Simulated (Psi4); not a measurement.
# SiO2 (SMILES O=[Si]=O) at SCAN/pcseg-1 (sweep point 6)

Aim: the vertical singlet–triplet gap of SiO2 at SCAN/pcseg-1 (sweep point 6), from 2 runs. 

The results are computed with Psi4 1.11.

### Step 1. Starting point

SiO2 has 3 atoms, charge 0, and is taken as a singlet. SMILES: `O=[Si]=O`. The coordinates come from a PBE0-D4/def2-TZVP relaxation.

Bond lengths: O1–Si2 1.506 Å, Si2–O3 1.506 Å. Angles: O1–Si2–O3 180.0°.

### Step 2. A single-point energy at SCAN/pcseg-1 (sweep point 6)

File o2si.in:

```
memory 1.6 GB

molecule {
  0 1
  O      0.697730     1.229600     0.518760
  Si    -0.000010     0.000000     0.000000
  O     -0.697730    -1.229610    -0.518760
  symmetry c1
}

set reference rks
set puream true
set scf_type pk
set dft_radial_points 99
set dft_spherical_points 590

energy("scan/pcseg-1")
print_variables()
```

On the command line:

```
$ psi4 -n 1 o2si.in o2si.out
```

o2si.out:

```text
[...]
  Running in c1 symmetry.
[...]
  Nuclear repulsion =   89.956438948079580
[...]
  Multiplicity = 1
[...]
  Nalpha       = 15
  Nbeta        = 15
[...]
    Number of basis functions: 46
[...]
   @RKS iter   1:  -439.32926802352699   -1.74323e-02   2.46673e-02 DIIS/ADIIS
[...]
   @RKS iter   9:  -439.85418021216367   -1.18262e-07   6.33305e-07 DIIS
[...]
    Orbital Energies [Eh]
    ---------------------
    Doubly Occupied:
       1A    -65.921068     2A    -18.968951     3A    -18.968915
       4A     -5.299949     5A     -3.648297     6A     -3.648297
       7A     -3.642169     8A     -0.974808     9A     -0.948929
      10A     -0.439544    11A     -0.370877    12A     -0.361318
      13A     -0.361318    14A     -0.322259    15A     -0.322259
[...]
  @RKS Final Energy:  -439.85418021216367
   => Energetics <=
    Nuclear Repulsion Energy =             89.9564389480795796
    One-Electron Energy =                -786.8711252846154593
    Two-Electron Energy =                 295.1265205895098234
    DFT Exchange-Correlation Energy =     -38.0660144651376342
    Empirical Dispersion Energy =           0.0000000000000000
    VV10 Nonlocal Energy =                  0.0000000000000000
    Total Energy =                       -439.8541802121636692
[...]
 Multipole Moments:
 ------------------------------------------------------------------------------------
     Multipole            Electronic (a.u.)      Nuclear  (a.u.)        Total (a.u.)
 ------------------------------------------------------------------------------------
 L = 1.  Multiply by 2.5417464519 to convert [e a0] to [Debye]
 Dipole X            :         -0.0000229           -0.0000001           -0.0000230
 Dipole Y            :         -0.0000004           -0.0000000           -0.0000004
 Dipole Z            :         -0.0000012           -0.0000000           -0.0000012
 Magnitude           :                                                    0.0000231
[...]
```

It took 7.5 s on 1 thread of Intel Xeon 6975P-C (Granite Rapids), shared host; peak memory 0.7 GiB.

### Step 3. The triplet, same level

File input.dat:

```
memory 1.6 GB

molecule {
  0 3
  O      0.697730     1.229600     0.518760
  Si    -0.000010     0.000000     0.000000
  O     -0.697730    -1.229610    -0.518760
  symmetry c1
}

set {
  basis                pcseg-1
  reference            uks
  puream               true
  scf_type             pk
  dft_radial_points    99
  dft_spherical_points 590
  maxiter              100
}

e, wfn = energy('scan', return_wfn=True)
print_variables()
```

On the command line:

```
$ psi4 input.dat output.dat -n 1
```

output.dat:

```text
[...]
  Running in c1 symmetry.
[...]
  Nuclear repulsion =   89.956438948079580
[...]
  Multiplicity = 3
[...]
  Nalpha       = 16
  Nbeta        = 14
[...]
    Number of basis functions: 46
[...]
   @UKS iter   1:  -439.43832623876932   -1.26491e-01   1.77638e-02 DIIS/ADIIS
[...]
   @UKS iter  11:  -439.71704581690636   -1.47006e-08   8.94124e-07 DIIS
[...]
   @S^2 Observed:                2.014114931E+00
[...]
    Orbital Energies [Eh]
    ---------------------
    Alpha Occupied:
       1A    -65.912053     2A    -19.017975     3A    -19.017935
       4A     -5.288215     5A     -3.635743     6A     -3.635175
       7A     -3.633834     8A     -1.027055     9A     -1.004352
      10A     -0.479740    11A     -0.428803    12A     -0.415220
      13A     -0.401316    14A     -0.394308    15A     -0.359274
      16A     -0.198876
    Alpha Virtual:
      17A     -0.096391    18A     -0.083831    19A      0.107855
      20A      0.175198    21A      0.181071    22A      0.209168
      23A      0.496365    24A      0.496588    25A      0.588808
[...]
  @UKS Final Energy:  -439.71704581690636
   => Energetics <=
    Nuclear Repulsion Energy =             89.9564389480795796
    One-Electron Energy =                -786.2445865596239400
    Two-Electron Energy =                 294.6046809429269615
    DFT Exchange-Correlation Energy =     -38.0335791482889931
    Empirical Dispersion Energy =           0.0000000000000000
    VV10 Nonlocal Energy =                  0.0000000000000000
    Total Energy =                       -439.7170458169063636
[...]
 Multipole Moments:
 ------------------------------------------------------------------------------------
     Multipole            Electronic (a.u.)      Nuclear  (a.u.)        Total (a.u.)
 ------------------------------------------------------------------------------------
 L = 1.  Multiply by 2.5417464519 to convert [e a0] to [Debye]
 Dipole X            :          0.0000202           -0.0000001            0.0000201
 Dipole Y            :         -0.0000012           -0.0000000           -0.0000012
 Dipole Z            :         -0.0000416           -0.0000000           -0.0000416
 Magnitude           :                                                    0.0000462
[...]
```

Wall time 9.9 s (1 thread of Intel Xeon 6975P-C (Granite Rapids), shared host); peak memory 0.7 GiB.

### Step 4. Results

Level: SCAN/pcseg-1 (sweep point 6).

```
                                        quantity          value
                           singlet: total energy  -439.85418 Eh
                          singlet: dipole moment         0.00 D
                            singlet: HOMO energy       -8.77 eV
                            singlet: LUMO energy       -4.21 eV
                          singlet: HOMO–LUMO gap        4.56 eV
                           triplet: total energy  -439.71705 Eh
                          triplet: dipole moment         0.00 D
     triplet: HOMO energy (highest over α and β)       -5.41 eV
                                   triplet: ⟨S²⟩          2.014
vertical energy of the triplet above the singlet       3.732 eV
```

In words: At this shape the triplet lies 3.73 eV (86 kcal/mol) above the singlet.
